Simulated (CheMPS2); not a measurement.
# SiH4O (silanol) at DMRG/STO-6G, part 2 of 2

CheMPS2 1.8.12.

**3. The triplet: a single-point energy at DMRG/STO-6G**

The input, prepare.py:

```python
from pyscf import ao2mo, cc, dft, gto, mcscf, mp, scf
from pyscf.tools import fcidump

geom = [
    ("O", (0.636700, -1.030300, 0.419000)),
    ("Si", (-0.035700, 0.346500, -0.187000)),
    ("H", (0.069100, -1.629200, 0.904700)),
    ("H", (-1.128300, 0.045700, -1.152800)),
    ("H", (1.060500, 1.064900, -0.875600)),
    ("H", (-0.602300, 1.202400, 0.891700)),
]
mol = gto.M(
    atom=geom,
    basis="sto-6g",
    spin=2,
    verbose=4,
)
print("nao: %d" % (mol.nao))
mf = scf.ROHF(mol)
mf.conv_tol = 1e-10
mf.max_cycle = 200
mf.kernel()
if not mf.converged:
    mf = mf.newton().run(mf.mo_coeff, mf.mo_occ)
print(f"E(SCF): {mf.e_tot:.10f}")
# single-reference ladder for comparison
ref = scf.UHF(mol).run(mf.make_rdm1(), conv_tol=1e-10)
pt = mp.MP2(ref, frozen=6).run()
mycc = cc.CCSD(ref, frozen=6)
mycc.max_cycle = 150
mycc.kernel()
print("MP2 total energy: %.10f" % (pt.e_tot))
if mycc.converged:
    print(f"CCSD total energy: {mycc.e_tot:.10f}")
    print(f"E(CCSD(T)): {mycc.e_tot + mycc.ccsd_t():.10f}")
# a few density functionals on the same geometry and basis
ks = dft.UKS(mol, xc="lda,vwn5").set(conv_tol=1e-9, verbose=3).run(mf.make_rdm1())
if ks.converged:
    print("E(SVWN5): %.8f" % (ks.e_tot))
ks = dft.UKS(mol, xc="bhandhlyp").set(conv_tol=1e-9, verbose=3).run(mf.make_rdm1())
if ks.converged:
    print("E(BHLYP): %.8f" % (ks.e_tot))
ks = dft.UKS(mol, xc="m062x").set(conv_tol=1e-9, verbose=3).run(mf.make_rdm1())
if ks.converged:
    print(f"E(M06-2X): {ks.e_tot:.8f}")
ks = dft.UKS(mol, xc="revpbe").set(conv_tol=1e-9, verbose=3).run(mf.make_rdm1())
if ks.converged:
    print("E(revPBE): %.8f" % (ks.e_tot))
ks = dft.UKS(mol, xc="blyp").set(conv_tol=1e-9, verbose=3).run(mf.make_rdm1())
if ks.converged:
    print("E(BLYP): %.8f" % (ks.e_tot))
# natural orbitals of MP2 give a compact matrix product state
occ_no, mo = mcscf.addons.make_natural_orbitals(mp.MP2(mf.to_uhf(), frozen=6).run())
mf.mo_coeff = mo
# write the integrals of the correlated orbitals
cas = mcscf.CASCI(mf, 12, 14)
h1, ecore = cas.get_h1eff()
fcidump.from_integrals("FCIDUMP", h1, cas.get_h2eff(), 12, 14, nuc=ecore, ms=2)
# FCI check
ci = mcscf.CASCI(mf, 12, (8, 6))
ci.fix_spin_(ss=2)
ci.fcisolver.conv_tol = 1e-10
ci.fcisolver.max_cycle = 200
ci.kernel()
print(f"FCI energy: {ci.e_tot:.10f}")
```

The input, chemps2.input:

```
FCIDUMP = FCIDUMP
GROUP = 0
MULTIPLICITY = 3
NELECTRONS = 14
IRREP = 0
EXCITATION = 0
SWEEP_STATES = 50, 100, 100
SWEEP_ENERGY_CONV = 1e-04, 1e-04, 1e-06
SWEEP_MAX_SWEEPS = 3, 3, 6
SWEEP_NOISE_PREFAC = 0.05, 0.005, 0.0
SWEEP_DVDSON_RTOL = 3e-05, 3e-05, 3e-06
NOCC = 0
NACT = 12
NVIR = 0
MOLCAS_FIEDLER = TRUE
PRINT_CORR = TRUE
TMP_FOLDER = .
```

Command:

```sh
$ python prepare.py && chemps2 --file=chemps2.input
```

What it wrote:

```text
$ python prepare.py

[INPUT] verbose = 4
[INPUT] num. atoms = 6
[INPUT] num. electrons = 26
[INPUT] charge = 0
[INPUT] spin (= nelec alpha-beta = 2S) = 2
[INPUT] symmetry False subgroup None
[INPUT] Mole.unit = angstrom
[INPUT] Symbol           X                Y                Z      unit          X                Y                Z       unit  Magmom
[INPUT]  1 O      0.636700000000  -1.030300000000   0.419000000000 AA    1.203188623511  -1.946984826139   0.791795246193 Bohr   0.0
[INPUT]  2 Si    -0.035700000000   0.346500000000  -0.187000000000 AA   -0.067463222647   0.654790102162  -0.353378785294 Bohr   0.0
[INPUT]  3 H      0.069100000000  -1.629200000000   0.904700000000 AA    0.130580075207  -3.078741802141   1.709635224894 Bohr   0.0
[INPUT]  4 H     -1.128300000000   0.045700000000  -1.152800000000 AA   -2.132177986347   0.086360483893  -2.178476276399 Bohr   0.0
[INPUT]  5 H      1.060500000000   1.064900000000  -0.875600000000 AA    2.004054555101   2.012369350049  -1.654644194669 Bohr   0.0
[INPUT]  6 H     -0.602300000000   1.202400000000   0.891700000000 AA   -1.138182044826   2.272206692177   1.685068785275 Bohr   0.0

nuclear repulsion = 64.7548918080957
number of shells = 12
number of NR pGTOs = 108
number of NR cGTOs = 18
basis = sto-6g
ecp = {}
CPU time:         0.76
nao: 18

******** <class 'pyscf.scf.rohf.ROHF'> ********
method = ROHF
initial guess = minao
damping factor = 0
level_shift factor = 0
DIIS = <class 'pyscf.scf.diis.CDIIS'>
diis_start_cycle = 1
diis_space = 8
diis_damp = 0
SCF conv_tol = 1e-10
SCF conv_tol_grad = None
SCF max_cycles = 200
direct_scf = True
direct_scf_tol = 1e-13
chkfile to save SCF result = tmpt8iohs52
max_memory 1800 MB (current use 109 MB)
num. doubly occ = 12  num. singly occ = 2
Set gradient conv threshold to 1e-05
init E= -364.509493246747
[... the frontier-level lines of each cycle are left out ...]
cycle= 1 E= -364.181114263842  delta_E= 0.328  |g|= 0.458  |ddm|= 2.75
cycle= 2 E= -364.180170372091  delta_E= 0.000944  |g|= 0.636  |ddm|= 2.37
cycle= 3 E= -364.393267800743  delta_E= -0.213  |g|= 0.132  |ddm|= 1.74
cycle= 4 E= -364.437752793338  delta_E= -0.0445  |g|= 0.0934  |ddm|= 0.797
cycle= 5 E= -364.443539166172  delta_E= -0.00579  |g|= 0.0398  |ddm|= 0.402
cycle= 6 E= -364.446187389955  delta_E= -0.00265  |g|= 0.0185  |ddm|= 0.225
cycle= 7 E= -364.445628340794  delta_E= 0.000559  |g|= 0.0222  |ddm|= 0.118
cycle= 8 E= -364.446826037309  delta_E= -0.0012  |g|= 0.00499  |ddm|= 0.102
cycle= 9 E= -364.446891163594  delta_E= -6.51e-05  |g|= 0.00118  |ddm|= 0.0427
cycle= 10 E= -364.446895362375  delta_E= -4.2e-06  |g|= 0.000454  |ddm|= 0.019
cycle= 11 E= -364.446895759055  delta_E= -3.97e-07  |g|= 0.000111  |ddm|= 0.00182
cycle= 12 E= -364.446895785287  delta_E= -2.62e-08  |g|= 1.09e-05  |ddm|= 0.000748
cycle= 13 E= -364.446895785681  delta_E= -3.94e-10  |g|= 5.19e-06  |ddm|= 0.000165
cycle= 14 E= -364.446895785736  delta_E= -5.51e-11  |g|= 1.93e-06  |ddm|= 2.49e-05
Extra cycle  E= -364.446895785736  delta_E= 2.84e-13  |g|= 1.91e-06  |ddm|= 1.17e-05
converged SCF energy = -364.446895785736
E(SCF): -364.4468957857

******** <class 'pyscf.scf.uhf.UHF'> ********
method = UHF
initial guess = minao
damping factor = 0
level_shift factor = 0
DIIS = <class 'pyscf.scf.diis.CDIIS'>
diis_start_cycle = 1
diis_space = 8
diis_damp = 0
SCF conv_tol = 1e-10
SCF conv_tol_grad = None
SCF max_cycles = 50
direct_scf = True
direct_scf_tol = 1e-13
chkfile to save SCF result = tmp43sgkrtw
max_memory 1800 MB (current use 115 MB)
number electrons alpha = 14  beta = 12
Set gradient conv threshold to 1e-05
init E= -364.446895785736
cycle= 1 E= -364.447679645598  delta_E= -0.000784  |g|= 0.0117  |ddm|= 0.0413
cycle= 2 E= -364.447835049754  delta_E= -0.000155  |g|= 0.0058  |ddm|= 0.0186
cycle= 3 E= -364.447894134469  delta_E= -5.91e-05  |g|= 0.00159  |ddm|= 0.0179
cycle= 4 E= -364.447899967616  delta_E= -5.83e-06  |g|= 0.000483  |ddm|= 0.00734
cycle= 5 E= -364.447900732472  delta_E= -7.65e-07  |g|= 0.000168  |ddm|= 0.00376
cycle= 6 E= -364.44790085321  delta_E= -1.21e-07  |g|= 6.6e-05  |ddm|= 0.00196
cycle= 7 E= -364.447900874698  delta_E= -2.15e-08  |g|= 3.49e-05  |ddm|= 0.000859
cycle= 8 E= -364.447900881158  delta_E= -6.46e-09  |g|= 1.45e-05  |ddm|= 0.000542
cycle= 9 E= -364.447900882054  delta_E= -8.96e-10  |g|= 4.98e-06  |ddm|= 0.000194
cycle= 10 E= -364.447900882133  delta_E= -7.87e-11  |g|= 1.85e-06  |ddm|= 4.23e-05
Extra cycle  E= -364.44790088214  delta_E= -6.93e-12  |g|= 1.3e-06  |ddm|= 5.77e-06
converged SCF energy = -364.44790088214  <S^2> = 2.003011  2S+1 = 3.0020067

******** <class 'pyscf.mp.ump2.UMP2'> ********
nocc = (np.int64(8), np.int64(6)), nmo = (12, 12)
frozen orbitals 6
max_memory 1800 MB (current use 124 MB)
E(UMP2) = -364.505937046258  E_corr = -0.0580361641184351
E(SCS-UMP2) = -364.514625555949  E_corr = -0.0667246738092099
E_corr(same-spin) = -0.0033677574610525
E_corr(oppo-spin) = -0.0546684066573826

******** <class 'pyscf.cc.uccsd.UCCSD'> ********
CC2 = 0
CCSD nocc = (np.int64(8), np.int64(6)), nmo = (12, 12)
frozen orbitals 6
max_cycle = 150
direct = 0
conv_tol = 1e-07
conv_tol_normt = 1e-06
diis_space = 6
diis_start_cycle = 0
diis_start_energy_diff = 1e+09
max_memory 1800 MB (current use 125 MB)
Init t2, MP2 energy = -0.0580361660650404
Init E_corr(UCCSD) = -0.058036166067069
cycle = 1  E_corr(UCCSD) = -0.0761849670661159  dE = -0.018148801  norm(t1,t2) = 0.0613067
[... 15 lines left out ...]
UCCSD converged
[... 1 line left out ...]
MP2 total energy: -364.5059370463
CCSD total energy: -364.5360883894
[... 22 lines left out ...]
converged SCF energy = -363.589111191766  <S^2> = 2.0005767  2S+1 = 3.0003845
[... 20 lines left out ...]
converged SCF energy = -365.359390413942  <S^2> = 2.001495  2S+1 = 3.0009965
[... 21 lines left out ...]
converged SCF energy = -365.315899908224  <S^2> = 2.0008241  2S+1 = 3.0005493
[... 21 lines left out ...]
converged SCF energy = -365.318072358936  <S^2> = 2.0005525  2S+1 = 3.0003683
[... 21 lines left out ...]
converged SCF energy = -365.340940146311  <S^2> = 2.0008761  2S+1 = 3.000584
[... 15 lines left out ...]
sorting_mo_energy = False
[... 14 lines left out ...]
CASCI converged
[... 1 line left out ...]
FCI energy: -364.5376535024
[... 60 lines left out ...]
***     Minimum energy           = -364.382275865876
***     Maximum discarded weight = 0
[... 24 lines left out ...]
***     Minimum energy           = -364.499554803366
***     Maximum discarded weight = 0.000175502653322354
[... 6 lines left out ...]
***     Minimum energy           = -364.535336796537
***     Maximum discarded weight = 0.000102281711476848
[... 5 lines left out ...]
***     Minimum energy           = -364.536197687356
***     Maximum discarded weight = 0.00013503048473207
[... 6 lines left out ...]
***     Minimum energy           = -364.536435252324
***     Maximum discarded weight = 0.000137929652527839
[... 5 lines left out ...]
***     Minimum energy           = -364.536503204282
***     Maximum discarded weight = 0.000133695505296988
[... 7 lines left out ...]
***     Maximum discarded weight during the last sweep     = 0.000133695505296988
[... 5 lines left out ...]
***     Minimum energy           = -364.537102403815
***     Maximum discarded weight = 1.58556163950909e-05
[... 5 lines left out ...]
***     Minimum energy           = -364.537299796167
***     Maximum discarded weight = 4.33366864446788e-05
[... 6 lines left out ...]
***     Minimum energy           = -364.537349553295
***     Maximum discarded weight = 4.6819511696926e-05
[... 5 lines left out ...]
***     Minimum energy           = -364.53737402127
***     Maximum discarded weight = 5.10629667465351e-05
[... 7 lines left out ...]
***     Maximum discarded weight during the last sweep     = 5.10629667465351e-05
[... 5 lines left out ...]
***     Minimum energy           = -364.537376060676
***     Maximum discarded weight = 5.14455473462379e-05
[... 5 lines left out ...]
***     Minimum energy           = -364.537376740476
***     Maximum discarded weight = 5.17021157018205e-05
[... 6 lines left out ...]
***     Minimum energy encountered during the last sweep   = -364.537376740476
***     Maximum discarded weight during the last sweep     = 5.17021157018205e-05
******************************************************************
********************************************
***  2-RDM and Correlations calculation  ***
********************************************
   N(N-1)                     = 182
   Double trace of DMRG 2-RDM = 182
   Econst + 0.5 * trace(2DM-A * Ham) = -364.537243916136
   NOON of irrep A = [ 1.99800272903855 , 1.99129184363473 , 1.98071557464403 , 1.97348575198936 , 1.96733096801287 , 1.96307179429789 , 1.00829685589187 , 0.991746428635443 , 0.0381264102976916 , 0.0312742919203392 , 0.0299674127571525 , 0.0266899388800504 ].
   Single-orbital entropies (Hamiltonian index order is used!) = [ 0.0148283330428297 , 0.056511166418287 , 0.104348916297604 , 0.126821306148114 , 0.138324716934041 , 0.177927001126357 , 0.760691761307329 , 0.797949129951129 , 0.174940236925926 , 0.153098060879268 , 0.139847585694157 , 0.131627023917144 ].
   Idistance(0) = 1.19571567905652
   Idistance(1) = 3.73595155962702
   Idistance(2) = 17.1427455506022
***************************************************
***  Timing information 2-RDM and Correlations  ***
***************************************************
***     Elapsed wall time        = 0.640961 seconds
***************************************************
--------------------------------------------------------
Spin correlation function = 4 * ( < S_i^z S_j^z > - < S_i^z > * < S_j^z > )
Hamiltonian index order is used!

   Columns 1 to 8

    0.001398   -0.000065   -0.000023   -0.000106   -0.000013   -0.000009    0.000087    0.000054
   -0.000065    0.007986   -0.000258   -0.001054   -0.000285    0.000128    0.001462   -0.000891
   -0.000023   -0.000258    0.014962   -0.002720   -0.004472   -0.004021    0.000692   -0.000052
[... 8 lines of this table left out ...]
   -0.000228   -0.000227    0.000283   -0.000474    0.000020   -0.000027    0.000652    0.000260

   Columns 9 to 12

    0.000036   -0.000027    0.000060   -0.000228
    0.000613    0.000265    0.000100   -0.000227
   -0.000456   -0.000159    0.000500    0.000283
[... 8 lines of this table left out ...]
   -0.003915   -0.005362   -0.004334    0.017710

--------------------------------------------------------
Spin-flip correlation function = < S_i^+ S_j^- > + < S_i^- S_j^+ >
Hamiltonian index order is used!

   Columns 1 to 8

    0.001398   -0.000065   -0.000023   -0.000106   -0.000013   -0.000009    0.000087    0.000054
   -0.000065    0.007986   -0.000258   -0.001054   -0.000285    0.000128    0.001462   -0.000891
   -0.000023   -0.000258    0.014962   -0.002720   -0.004472   -0.004021    0.000692   -0.000052
[... 8 lines of this table left out ...]
   -0.000228   -0.000227    0.000283   -0.000474    0.000020   -0.000027    0.000652    0.000260

   Columns 9 to 12

    0.000036   -0.000027    0.000060   -0.000228
    0.000613    0.000265    0.000100   -0.000227
   -0.000456   -0.000159    0.000500    0.000283
[... 8 lines of this table left out ...]
   -0.003915   -0.005362   -0.004334    0.017710

--------------------------------------------------------
Density correlation function = < n_i n_j > - < n_i > * < n_j >
Hamiltonian index order is used!

   Columns 1 to 8

    0.002865    0.000135    0.000064    0.000236    0.000014    0.000087   -0.000391    0.000212
    0.000135    0.009986    0.000432    0.002156    0.000367    0.001207   -0.001287   -0.002201
    0.000064    0.000432    0.023792    0.002937    0.004520    0.004291   -0.000973   -0.000072
[... 8 lines of this table left out ...]
   -0.000392   -0.001137   -0.006449   -0.003938   -0.026309   -0.010043    0.001171   -0.003667

   Columns 9 to 12

   -0.001456   -0.000981   -0.000393   -0.000392
   -0.005008   -0.003638   -0.001011   -0.001137
   -0.011064   -0.010867   -0.006611   -0.006449
[... 8 lines of this table left out ...]
    0.004506    0.005724    0.004345    0.036189

--------------------------------------------------------
Singlet diradical correlation function = < d_i,up d_j,down > + < d_i,down d_j,up > - < d_i,up > * < d_j,down > - < d_i,down > * < d_j,up >
Hamiltonian index order is used!

   Columns 1 to 8

   -0.000001    0.000099    0.000045    0.000177    0.000017    0.000046   -0.000195   -0.000421
    0.000099   -0.000032    0.000340    0.001605    0.000324    0.000519   -0.001475   -0.002287
    0.000045    0.000340   -0.000112    0.002790    0.004431    0.004085   -0.000899   -0.001759
[... 8 lines of this table left out ...]
    0.000276    0.000492    0.002117    0.001574    0.004276    0.002790   -0.001069   -0.002412

   Columns 9 to 12

    0.000213    0.000187    0.000100    0.000276
    0.001324    0.001037    0.000294    0.000492
    0.003988    0.002684    0.002024    0.002117
[... 8 lines of this table left out ...]
    0.004125    0.005447    0.004273   -0.000157

--------------------------------------------------------
Two-orbital mutual information = 0.5 * ( s1(i) + s1(j) - s2(i,j) ) * ( 1 - delta(i,j) )
Hamiltonian index order is used!

   Columns 1 to 8

    0           0.000339    0.000099    0.000862    0.000031    0.000034    0.000409    0.001709
    0.000339    0           0.000399    0.003544    0.000312    0.000864    0.001826    0.011352
    0.000099    0.000399    0           0.005420    0.013341    0.007482    0.000730    0.004103
[... 8 lines of this table left out ...]
    0.000482    0.000827    0.007561    0.003067    0.035748    0.009589    0.001056    0.005025

   Columns 9 to 12

    0.001544    0.000893    0.000298    0.000482
    0.005366    0.003465    0.000572    0.000827
    0.013784    0.012266    0.007628    0.007561
[... 8 lines of this table left out ...]
    0.006906    0.010648    0.007936    0

--------------------------------------------------------
```

Run time: 80 s. Hardware: 1 thread of Intel Xeon Platinum 8259CL at 2.50GHz (Skylake/Cascade Lake), shared host; peak memory 0.23 GiB.

**4. What came out**

What follows sums up all 2 parts.

Level: DMRG/STO-6G, 6 core orbitals frozen.

```
                                          quantity          value
                  run 1, DMRG/STO-6G: total energy  -364.87695 Eh
run 1, DMRG/STO-6G: T1 diagnostic of the CCSD step          0.009
                             triplet: total energy  -364.53738 Eh
  vertical energy of the triplet above the singlet       9.240 eV
```

At this shape the triplet lies 9.24 eV (213 kcal/mol) above the singlet. In a minimal basis such a difference can be off by several eV, whatever the method.
